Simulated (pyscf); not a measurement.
PySCF, gas phase, ωB97X-D3(BJ)/def2-SVP geometries.

Problem. For the elementary gas-phase step O=Nb(F)(F)–F + H₂ → HO–NbH(F)(F)–F (singlet surface; H–H broken, H–O, H–Nb formed), what barrier and reaction energy does ωB97M-D3(BJ)/def2-TZVP give, measured from the separated reactants?

Solution. ΔE‡ = 150.6 kJ/mol, ΔE = +40.7 kJ/mol. Zero-point energy shifts the barrier by +11.4 kJ/mol. It is an addition across a multiple bond or ene-type step, with an imaginary mode of 1386i cm⁻¹. On the product side the descent ends in a point that may be a rotor saddle (no frequency run), 7.8 kJ/mol over the lowest minimum found and 99.6 kJ/mol under the saddle at ωB97X-D3(BJ)/def2-TZVP. At the saddle there is also a short H–Nb contact that neither side keeps. This is the saddle that the search found; another between the same sides may lie lower. Elements past Kr carry the def2 core potentials, without spin-orbit coupling.
